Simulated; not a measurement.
Input:

Input:
```yaml
crystal:
  periodic: [false, false, false]
  atoms:
    - {symbol: C, position_ang: [-0.04453387, 0.03318578, 0.00502584]}
    - {symbol: O, position_ang: [0.09773208, 1.30620570, -0.08538379]}
    - {symbol: O, position_ang: [-1.23978536, -0.40903312, 0.07102940]}
    - {symbol: H, position_ang: [-1.92466486, 0.28969885, 0.03800272]}
    - {symbol: C, position_ang: [1.05971659, -0.94098169, 0.02009182]}
    - {symbol: H, position_ang: [2.03627626, -0.45430974, 0.13501855]}
    - {symbol: H, position_ang: [0.88348327, -1.67233293, 0.82961566]}
    - {symbol: H, position_ang: [1.02755461, -1.50213992, -0.93633782]}
    - {symbol: H, position_ang: [1.02260351, 1.60790221, -0.13180966]}
basis:
  gaussian:
    orbitals: def2-TZVP
hamiltonian:
  xc: b3lyp
  dispersion: d3bj
total_charge: 1
relax: {f_tol: 0.002, max_steps: 150}
```

### Question
What final total energy does it print?

### Answer
-229.50931 Eh (B3LYP-D3(BJ)/def2-TZVP). The basis has 154 functions. The run takes around 3 core-minutes (rough).
